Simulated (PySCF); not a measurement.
# Ge2+ (quartet): EPR parameters

What do calculations give for the EPR parameters of Ge2+ (quartet) (`[Ge][Ge+]`)?

Programs: PySCF 2.14.0, with routines of our own; each step states its level. All values are computed. Atoms count from 0.

### 1 The system as given

2 atoms, charge 1, multiplicity 4; geometry from: GFN2-xTB.

### 2 Relaxing the molecule at PBE0-D3(BJ)/def2-SVP

The job: settings as JSON, then the geometry in Å.

```
{"job": {"xc": "PBE0", "basis": "def2-SVP", "d3": "d3bj", "grid": 1, "maxiter": 30, "shake": 0.01, "kind": "geom"}, "charge": 1, "multiplicity": 4}
Ge     1.224000    -0.029010     0.002010
Ge    -1.206510     0.000190    -0.014130
```

On the command line:

```
$ OMP_NUM_THREADS=1 python heavy_run.py task.json out
```

One launch serves the whole session: the jobs run in the order shown.

The program printed:

```text
step   0  E = -4152.62006905  max force = 0.003542
step   1  E = -4152.62005411  max force = 0.002698
step   2  E = -4152.62010374  max force = 0.000309
step   3  E = -4152.62010428  max force = 0.000288
optimisation converged
```

It took 6.6 s on 1 thread of AMD EPYC 7R43, shared host; peak memory 0.31 GiB.

Step by step:

```
step  energy from step 0 (eV)  largest force component (eV/Å)
   0                   0.0000                          0.1821
   1                   0.0004                          0.1387
   2                  -0.0009                          0.0159
   3                  -0.0010                          0.0148
```

The bond:

```
   bond  before (Å)  after (Å)  change (Å)
Ge0–Ge1       2.431      2.409      -0.022
```

The end geometry stands in the next job.

```
                         at the end point         value
  point group (found at 0.08 Å tolerance)         Dinfh
rotational constants (GHz, main isotopes)  2.356, 2.356
                                     ⟨S²⟩         3.752
```

### 3 EPR parameters: BP86/pcH-1 Ge:dyall-v2z (BP86), spin–orbit

The job: settings as JSON, then the geometry in Å.

```
{"job": {"kind": "hepr", "xc": "BP86", "basis": {"default": "pcH-1", "Ge": "dyall-v2z"}, "rel": "so"}, "charge": 1, "multiplicity": 4}
Ge     0.708314     0.949027     0.176373
Ge    -0.690828    -0.977850    -0.188515
```

Method: BP86/pcH-1 Ge:dyall-v2z EPR parameters from three collinear SCF solutions, X2C with spin-orbit coupling, screened-nuclear two-electron part, Gaussian nuclei, gas phase.

The program printed:

```text
spin-free SCF
coarse grid: 14832 points
cycle   1  E = -4197.9337728938  dE =  1.820e-01  |g| = 4.904e-01  |ddm| = 1.050e+00
cycle   2  E = -4197.9078322643  dE =  2.594e-02  |g| = 8.606e-01  |ddm| = 8.183e-01
cycle   3  E = -4197.9803717254  dE = -7.254e-02  |g| = 6.891e-02  |ddm| = 2.440e-01
cycle   4  E = -4197.9815785749  dE = -1.207e-03  |g| = 1.130e-02  |ddm| = 9.889e-02
cycle   5  E = -4197.9816121120  dE = -3.354e-05  |g| = 3.591e-03  |ddm| = 1.337e-02
cycle   6  E = -4197.9816203059  dE = -8.194e-06  |g| = 2.824e-04  |ddm| = 4.845e-03
final grid: 26080 points
cycle   7  E = -4197.9818631933  dE = -2.589e-07  |g| = 2.724e-04  |ddm| = 9.287e-04
cycle   8  E = -4197.9818631954  dE = -2.082e-09  |g| = 2.660e-04  |ddm| = 7.090e-04
cycle   9  E = -4197.9818632425  dE = -4.708e-08  |g| = 6.171e-05  |ddm| = 3.466e-04
cycle  10  E = -4197.9818632427  dE = -2.547e-10  |g| = 1.365e-05  |ddm| = 1.168e-05
converged SCF energy = -4197.9818632427
two-component SCF, magnetisation along principal axis 1
cycle   1  E = -4197.9072071069  dE = -4.198e+03  |FDS-SDF| = 2.128e+01
cycle   2  E = -4198.0681400555  dE = -1.609e-01  |FDS-SDF| = 6.745e-03
cycle   3  E = -4198.0681400758  dE = -2.032e-08  |FDS-SDF| = 2.350e-03
cycle   4  E = -4198.0681400741  dE =  1.749e-09  |FDS-SDF| = 2.011e-03
cycle   5  E = -4198.0681402449  dE = -1.709e-07  |FDS-SDF| = 8.333e-05
cycle   6  E = -4198.0681402452  dE = -3.029e-10  |FDS-SDF| = 1.586e-05
converged, E = -4198.0681402452
two-component SCF, magnetisation along principal axis 2
cycle   1  E = -4197.9072071069  dE = -4.198e+03  |FDS-SDF| = 2.128e+01
cycle   2  E = -4198.0684400716  dE = -1.612e-01  |FDS-SDF| = 6.809e-03
cycle   3  E = -4198.0684400707  dE =  9.113e-10  |FDS-SDF| = 2.757e-03
cycle   4  E = -4198.0684401034  dE = -3.266e-08  |FDS-SDF| = 2.329e-03
cycle   5  E = -4198.0684403352  dE = -2.318e-07  |FDS-SDF| = 5.361e-05
cycle   6  E = -4198.0684403353  dE = -7.185e-11  |FDS-SDF| = 1.501e-05
converged, E = -4198.0684403353
two-component SCF, magnetisation along principal axis 3
cycle   1  E = -4197.9072071069  dE = -4.198e+03  |FDS-SDF| = 2.128e+01
cycle   2  E = -4198.0684400715  dE = -1.612e-01  |FDS-SDF| = 6.809e-03
cycle   3  E = -4198.0684400706  dE =  9.386e-10  |FDS-SDF| = 2.757e-03
cycle   4  E = -4198.0684401032  dE = -3.267e-08  |FDS-SDF| = 2.329e-03
cycle   5  E = -4198.0684403350  dE = -2.318e-07  |FDS-SDF| = 5.361e-05
cycle   6  E = -4198.0684403351  dE = -6.366e-11  |FDS-SDF| = 1.501e-05
converged, E = -4198.0684403351

g tensor 1.94505 1.94505 2.00171   isotropic 1.96393

Hyperfine (MHz)
atom isotope      a_iso        A1        A2        A3
  0   73Ge        0.74      -6.34       4.28       4.28
  1   73Ge        0.74      -6.33       4.28       4.28

Field gradients (au) and densities at the nuclei (bohr^-3)
atom        Vxx        Vyy        Vzz        centre      nuclear mean
  0 Ge     0.5912     0.5920    -1.1832      29310.451      29280.842
  1 Ge     0.5912     0.5919    -1.1832      29310.451      29280.843
without picture change
  0 Ge                          -1.2182                     45120.172
  1 Ge                          -1.2182                     45120.172
```

It took 7.4 s on 1 thread of AMD EPYC 7R43, shared host; peak memory 0.42 GiB.

In short:

```
quantity   value
  g(iso)  1.9639
```

Mulliken spin populations:

```
atom  value (e)
 Ge0       1.50
 Ge1       1.50
```

### 4 EPR parameters: PBE/pcH-1 Ge:dyall-v2z (PBE), spin–orbit

The job: settings as JSON, then the geometry in Å.

```
{"job": {"kind": "hepr", "xc": "PBE", "basis": {"default": "pcH-1", "Ge": "dyall-v2z"}, "rel": "so"}, "charge": 1, "multiplicity": 4}
Ge     0.708314     0.949027     0.176373
Ge    -0.690828    -0.977850    -0.188515
```

With the program's defaults for keys left out, this is: PBE/pcH-1 Ge:dyall-v2z EPR parameters from three collinear SCF solutions, X2C with spin-orbit coupling, screened-nuclear two-electron part, Gaussian nuclei, gas phase.

The program printed:

```text
spin-free SCF
coarse grid: 14832 points
cycle   1  E = -4196.7397785295  dE =  1.770e-01  |g| = 5.392e-01  |ddm| = 1.051e+00
cycle   2  E = -4196.7130580413  dE =  2.672e-02  |g| = 8.728e-01  |ddm| = 8.222e-01
cycle   3  E = -4196.7879748189  dE = -7.492e-02  |g| = 4.334e-02  |ddm| = 2.553e-01
cycle   4  E = -4196.7885989472  dE = -6.241e-04  |g| = 2.282e-02  |ddm| = 9.845e-02
cycle   5  E = -4196.7887183065  dE = -1.194e-04  |g| = 3.811e-03  |ddm| = 2.195e-02
cycle   6  E = -4196.7887273458  dE = -9.039e-06  |g| = 3.029e-04  |ddm| = 5.144e-03
final grid: 26080 points
cycle   7  E = -4196.7890398768  dE = -4.063e-07  |g| = 8.925e-04  |ddm| = 9.219e-04
cycle   8  E = -4196.7890398811  dE = -4.284e-09  |g| = 2.630e-04  |ddm| = 7.294e-04
cycle   9  E = -4196.7890399071  dE = -2.603e-08  |g| = 1.869e-04  |ddm| = 5.982e-04
cycle  10  E = -4196.7890399310  dE = -2.389e-08  |g| = 4.666e-05  |ddm| = 2.430e-04
cycle  11  E = -4196.7890399312  dE = -1.783e-10  |g| = 1.586e-06  |ddm| = 9.338e-06
converged SCF energy = -4196.7890399312
two-component SCF, magnetisation along principal axis 1
cycle   1  E = -4196.7144266584  dE = -4.197e+03  |FDS-SDF| = 2.128e+01
cycle   2  E = -4196.8752266968  dE = -1.608e-01  |FDS-SDF| = 6.730e-03
cycle   3  E = -4196.8752267238  dE = -2.693e-08  |FDS-SDF| = 2.282e-03
cycle   4  E = -4196.8752267191  dE =  4.633e-09  |FDS-SDF| = 1.961e-03
cycle   5  E = -4196.8752268819  dE = -1.627e-07  |FDS-SDF| = 8.399e-05
cycle   6  E = -4196.8752268818  dE =  9.913e-11  |FDS-SDF| = 3.642e-05
converged, E = -4196.8752268818
two-component SCF, magnetisation along principal axis 2
cycle   1  E = -4196.7144266584  dE = -4.197e+03  |FDS-SDF| = 2.128e+01
cycle   2  E = -4196.8755052529  dE = -1.611e-01  |FDS-SDF| = 6.787e-03
cycle   3  E = -4196.8755052577  dE = -4.851e-09  |FDS-SDF| = 2.659e-03
cycle   4  E = -4196.8755052811  dE = -2.334e-08  |FDS-SDF| = 2.269e-03
cycle   5  E = -4196.8755055016  dE = -2.205e-07  |FDS-SDF| = 5.624e-05
cycle   6  E = -4196.8755055012  dE =  3.656e-10  |FDS-SDF| = 3.699e-05
converged, E = -4196.8755055012
two-component SCF, magnetisation along principal axis 3
cycle   1  E = -4196.7144266584  dE = -4.197e+03  |FDS-SDF| = 2.128e+01
cycle   2  E = -4196.8755052528  dE = -1.611e-01  |FDS-SDF| = 6.787e-03
cycle   3  E = -4196.8755052577  dE = -4.887e-09  |FDS-SDF| = 2.659e-03
cycle   4  E = -4196.8755052810  dE = -2.333e-08  |FDS-SDF| = 2.269e-03
cycle   5  E = -4196.8755055016  dE = -2.205e-07  |FDS-SDF| = 5.624e-05
cycle   6  E = -4196.8755055012  dE =  3.629e-10  |FDS-SDF| = 3.699e-05
converged, E = -4196.8755055012

g tensor 1.94719 1.94719 2.00176   isotropic 1.96538

Hyperfine (MHz)
atom isotope      a_iso        A1        A2        A3
  0   73Ge        1.86      -5.06       5.31       5.31
  1   73Ge        1.85      -5.06       5.31       5.31

Field gradients (au) and densities at the nuclei (bohr^-3)
atom        Vxx        Vyy        Vzz        centre      nuclear mean
  0 Ge     0.5927     0.5934    -1.1861      29289.780      29260.299
  1 Ge     0.5927     0.5934    -1.1862      29289.779      29260.299
without picture change
  0 Ge                          -1.2213                     45084.284
  1 Ge                          -1.2214                     45084.283
```

Run time: 7.5 s. Hardware: 1 thread of AMD EPYC 7R43, shared host; peak memory 0.42 GiB.

From this job:

```
quantity   value
  g(iso)  1.9654
```

### 5 EPR parameters: B3LYP/pcH-1 Ge:dyall-v2z (B3LYP), spin–orbit

The job: settings as JSON, then the geometry in Å.

```
{"job": {"kind": "hepr", "xc": "B3LYP", "basis": {"default": "pcH-1", "Ge": "dyall-v2z"}, "rel": "so"}, "charge": 1, "multiplicity": 4}
Ge     0.708314     0.949027     0.176373
Ge    -0.690828    -0.977850    -0.188515
```

Method: B3LYP/pcH-1 Ge:dyall-v2z EPR parameters from three collinear SCF solutions, X2C with spin-orbit coupling, screened-nuclear two-electron part, Gaussian nuclei, gas phase.

The program printed:

```text
spin-free SCF
coarse grid: 14832 points
cycle   1  E = -4197.4133798630  dE =  1.499e-01  |g| = 3.888e-01  |ddm| = 1.039e+00
cycle   2  E = -4197.4159794146  dE = -2.600e-03  |g| = 6.000e-01  |ddm| = 7.076e-01
cycle   3  E = -4197.4520845977  dE = -3.611e-02  |g| = 4.403e-02  |ddm| = 1.760e-01
cycle   4  E = -4197.4527684614  dE = -6.839e-04  |g| = 9.993e-03  |ddm| = 7.625e-02
cycle   5  E = -4197.4528012933  dE = -3.283e-05  |g| = 2.480e-03  |ddm| = 1.045e-02
cycle   6  E = -4197.4528039241  dE = -2.631e-06  |g| = 3.326e-04  |ddm| = 2.881e-03
final grid: 26080 points
cycle   7  E = -4197.4529901134  dE = -1.922e-07  |g| = 2.579e-04  |ddm| = 7.309e-04
cycle   8  E = -4197.4529901267  dE = -1.334e-08  |g| = 2.178e-04  |ddm| = 4.484e-04
cycle   9  E = -4197.4529901422  dE = -1.551e-08  |g| = 3.025e-05  |ddm| = 1.700e-04
cycle  10  E = -4197.4529901424  dE = -1.428e-10  |g| = 7.821e-06  |ddm| = 2.015e-05
converged SCF energy = -4197.4529901424
two-component SCF, magnetisation along principal axis 1
cycle   1  E = -4197.3784240982  dE = -4.197e+03  |FDS-SDF| = 2.126e+01
cycle   2  E = -4197.5390401960  dE = -1.606e-01  |FDS-SDF| = 8.138e-02
cycle   3  E = -4197.5391311652  dE = -9.097e-05  |FDS-SDF| = 2.885e-03
cycle   4  E = -4197.5391345929  dE = -3.428e-06  |FDS-SDF| = 2.075e-03
cycle   5  E = -4197.5391350178  dE = -4.249e-07  |FDS-SDF| = 6.382e-04
cycle   6  E = -4197.5391352230  dE = -2.052e-07  |FDS-SDF| = 9.887e-05
cycle   7  E = -4197.5391352365  dE = -1.352e-08  |FDS-SDF| = 1.858e-05
converged, E = -4197.5391352365
two-component SCF, magnetisation along principal axis 2
cycle   1  E = -4197.3784240981  dE = -4.197e+03  |FDS-SDF| = 2.126e+01
cycle   2  E = -4197.5392216933  dE = -1.608e-01  |FDS-SDF| = 8.159e-02
cycle   3  E = -4197.5394169520  dE = -1.953e-04  |FDS-SDF| = 4.231e-03
cycle   4  E = -4197.5394662640  dE = -4.931e-05  |FDS-SDF| = 2.859e-03
cycle   5  E = -4197.5394807507  dE = -1.449e-05  |FDS-SDF| = 1.929e-03
cycle   6  E = -4197.5394978452  dE = -1.709e-05  |FDS-SDF| = 5.706e-04
cycle   7  E = -4197.5395003394  dE = -2.494e-06  |FDS-SDF| = 1.748e-04
cycle   8  E = -4197.5395005079  dE = -1.685e-07  |FDS-SDF| = 5.768e-05
cycle   9  E = -4197.5395005172  dE = -9.321e-09  |FDS-SDF| = 1.471e-05
converged, E = -4197.5395005172
two-component SCF, magnetisation along principal axis 3
cycle   1  E = -4197.3784240982  dE = -4.197e+03  |FDS-SDF| = 2.126e+01
cycle   2  E = -4197.5392216933  dE = -1.608e-01  |FDS-SDF| = 8.159e-02
cycle   3  E = -4197.5394169520  dE = -1.953e-04  |FDS-SDF| = 4.231e-03
cycle   4  E = -4197.5394662640  dE = -4.931e-05  |FDS-SDF| = 2.859e-03
cycle   5  E = -4197.5394807507  dE = -1.449e-05  |FDS-SDF| = 1.929e-03
cycle   6  E = -4197.5394978453  dE = -1.709e-05  |FDS-SDF| = 5.706e-04
cycle   7  E = -4197.5395003395  dE = -2.494e-06  |FDS-SDF| = 1.748e-04
cycle   8  E = -4197.5395005080  dE = -1.685e-07  |FDS-SDF| = 5.768e-05
cycle   9  E = -4197.5395005173  dE = -9.326e-09  |FDS-SDF| = 1.471e-05
converged, E = -4197.5395005173

g tensor 1.93659 1.93659 2.00168   isotropic 1.95829

Hyperfine (MHz)
atom isotope      a_iso        A1        A2        A3
  0   73Ge       -1.45      -9.41       2.53       2.53
  1   73Ge       -1.45      -9.41       2.53       2.53

Field gradients (au) and densities at the nuclei (bohr^-3)
atom        Vxx        Vyy        Vzz        centre      nuclear mean
  0 Ge     0.6128     0.6134    -1.2261      29265.846      29236.391
  1 Ge     0.6128     0.6134    -1.2261      29265.846      29236.391
without picture change
  0 Ge                          -1.2620                     45042.285
  1 Ge                          -1.2620                     45042.285
```

Wall time 26 s (1 thread of AMD EPYC 7R43, shared host); peak memory 0.69 GiB.

In short:

```
quantity   value
  g(iso)  1.9583
```

### 6 EPR parameters: BHandHLYP/pcH-1 Ge:dyall-v2z (BHandHLYP), spin–orbit

The job: settings as JSON, then the geometry in Å.

```
{"job": {"kind": "hepr", "xc": "BHandHLYP", "basis": {"default": "pcH-1", "Ge": "dyall-v2z"}, "rel": "so"}, "charge": 1, "multiplicity": 4}
Ge     0.708314     0.949027     0.176373
Ge    -0.690828    -0.977850    -0.188515
```

Method: BHandHLYP/pcH-1 Ge:dyall-v2z EPR parameters from three collinear SCF solutions, X2C with spin-orbit coupling, screened-nuclear two-electron part, Gaussian nuclei, gas phase.

The program printed:

```text
spin-free SCF
coarse grid: 14832 points
cycle   1  E = -4197.2322287621  dE =  1.048e-01  |g| = 2.880e-01  |ddm| = 1.036e+00
cycle   2  E = -4197.2553143260  dE = -2.309e-02  |g| = 3.502e-01  |ddm| = 6.002e-01
cycle   3  E = -4197.2681954330  dE = -1.288e-02  |g| = 2.522e-02  |ddm| = 1.058e-01
cycle   4  E = -4197.2685603833  dE = -3.650e-04  |g| = 9.153e-03  |ddm| = 5.020e-02
cycle   5  E = -4197.2685927115  dE = -3.233e-05  |g| = 1.807e-03  |ddm| = 9.974e-03
cycle   6  E = -4197.2685945551  dE = -1.844e-06  |g| = 4.606e-04  |ddm| = 2.973e-03
final grid: 26080 points
cycle   7  E = -4197.2687234119  dE = -1.512e-07  |g| = 3.746e-04  |ddm| = 5.362e-04
cycle   8  E = -4197.2687234216  dE = -9.722e-09  |g| = 3.906e-04  |ddm| = 2.468e-04
cycle   9  E = -4197.2687234341  dE = -1.254e-08  |g| = 2.571e-05  |ddm| = 7.326e-05
cycle  10  E = -4197.2687234346  dE = -4.420e-10  |g| = 7.783e-06  |ddm| = 2.942e-05
converged SCF energy = -4197.2687234346
two-component SCF, magnetisation along principal axis 1
cycle   1  E = -4197.1943233935  dE = -4.197e+03  |FDS-SDF| = 2.123e+01
cycle   2  E = -4197.3540966591  dE = -1.598e-01  |FDS-SDF| = 1.966e-01
cycle   3  E = -4197.3544916273  dE = -3.950e-04  |FDS-SDF| = 1.101e-02
cycle   4  E = -4197.3545133412  dE = -2.171e-05  |FDS-SDF| = 2.364e-03
cycle   5  E = -4197.3545191458  dE = -5.805e-06  |FDS-SDF| = 1.729e-03
cycle   6  E = -4197.3545206434  dE = -1.498e-06  |FDS-SDF| = 7.495e-04
cycle   7  E = -4197.3545218279  dE = -1.184e-06  |FDS-SDF| = 1.317e-04
cycle   8  E = -4197.3545218577  dE = -2.981e-08  |FDS-SDF| = 2.761e-05
converged, E = -4197.3545218577
two-component SCF, magnetisation along principal axis 2
cycle   1  E = -4197.1943233935  dE = -4.197e+03  |FDS-SDF| = 2.123e+01
cycle   2  E = -4197.3541733879  dE = -1.598e-01  |FDS-SDF| = 1.968e-01
cycle   3  E = -4197.3546540672  dE = -4.807e-04  |FDS-SDF| = 1.213e-02
cycle   4  E = -4197.3547420114  dE = -8.794e-05  |FDS-SDF| = 4.591e-03
cycle   5  E = -4197.3548003990  dE = -5.839e-05  |FDS-SDF| = 3.571e-03
cycle   6  E = -4197.3548328343  dE = -3.244e-05  |FDS-SDF| = 2.581e-03
cycle   7  E = -4197.3548797663  dE = -4.693e-05  |FDS-SDF| = 9.382e-04
cycle   8  E = -4197.3548858737  dE = -6.107e-06  |FDS-SDF| = 5.268e-04
cycle   9  E = -4197.3548879127  dE = -2.039e-06  |FDS-SDF| = 1.870e-04
cycle  10  E = -4197.3548881013  dE = -1.886e-07  |FDS-SDF| = 8.807e-05
cycle  11  E = -4197.3548881276  dE = -2.627e-08  |FDS-SDF| = 3.851e-05
converged, E = -4197.3548881276
two-component SCF, magnetisation along principal axis 3
cycle   1  E = -4197.1943233935  dE = -4.197e+03  |FDS-SDF| = 2.123e+01
cycle   2  E = -4197.3541733879  dE = -1.598e-01  |FDS-SDF| = 1.968e-01
cycle   3  E = -4197.3546540672  dE = -4.807e-04  |FDS-SDF| = 1.213e-02
cycle   4  E = -4197.3547420115  dE = -8.794e-05  |FDS-SDF| = 4.591e-03
cycle   5  E = -4197.3548003991  dE = -5.839e-05  |FDS-SDF| = 3.571e-03
cycle   6  E = -4197.3548328344  dE = -3.244e-05  |FDS-SDF| = 2.581e-03
cycle   7  E = -4197.3548797665  dE = -4.693e-05  |FDS-SDF| = 9.382e-04
cycle   8  E = -4197.3548858740  dE = -6.107e-06  |FDS-SDF| = 5.268e-04
cycle   9  E = -4197.3548879130  dE = -2.039e-06  |FDS-SDF| = 1.870e-04
cycle  10  E = -4197.3548881017  dE = -1.887e-07  |FDS-SDF| = 8.808e-05
cycle  11  E = -4197.3548881280  dE = -2.628e-08  |FDS-SDF| = 3.852e-05
converged, E = -4197.3548881280

g tensor 1.93221 1.93221 2.00174   isotropic 1.95539

Hyperfine (MHz)
atom isotope      a_iso        A1        A2        A3
  0   73Ge        3.81      -5.16       8.29       8.29
  1   73Ge        3.81      -5.16       8.29       8.29

Field gradients (au) and densities at the nuclei (bohr^-3)
atom        Vxx        Vyy        Vzz        centre      nuclear mean
  0 Ge     0.6557     0.6561    -1.3118      29247.976      29218.626
  1 Ge     0.6557     0.6561    -1.3118      29247.976      29218.626
without picture change
  0 Ge                          -1.3506                     45007.476
  1 Ge                          -1.3506                     45007.476
```

It took 44 s on 1 thread of AMD EPYC 7R43, shared host; peak memory 0.68 GiB.

In short:

```
quantity   value
  g(iso)  1.9554
```

### 7 What came out

```
                                                             quantity                             value
                                                          point group                             Dinfh
                                 rotational constants (main isotopes)                    2.36, 2.36 GHz
          g(iso) (step 3, BP86/pcH-1 Ge:dyall-v2z (BP86), spin–orbit)                            1.9639
          a(iso) (step 3, BP86/pcH-1 Ge:dyall-v2z (BP86), spin–orbit)    73Ge Ge0 0.7, 73Ge Ge1 0.7 MHz
            g(iso) (step 4, PBE/pcH-1 Ge:dyall-v2z (PBE), spin–orbit)                            1.9654
            a(iso) (step 4, PBE/pcH-1 Ge:dyall-v2z (PBE), spin–orbit)    73Ge Ge0 1.9, 73Ge Ge1 1.9 MHz
        g(iso) (step 5, B3LYP/pcH-1 Ge:dyall-v2z (B3LYP), spin–orbit)                            1.9583
        a(iso) (step 5, B3LYP/pcH-1 Ge:dyall-v2z (B3LYP), spin–orbit)  73Ge Ge0 -1.4, 73Ge Ge1 -1.4 MHz
g(iso) (step 6, BHandHLYP/pcH-1 Ge:dyall-v2z (BHandHLYP), spin–orbit)                            1.9554
a(iso) (step 6, BHandHLYP/pcH-1 Ge:dyall-v2z (BHandHLYP), spin–orbit)    73Ge Ge0 3.8, 73Ge Ge1 3.8 MHz
```

**Reading.** With PBE0/def2-SVP, its start was all but relaxed already: 3 steps gained 1.0 meV.
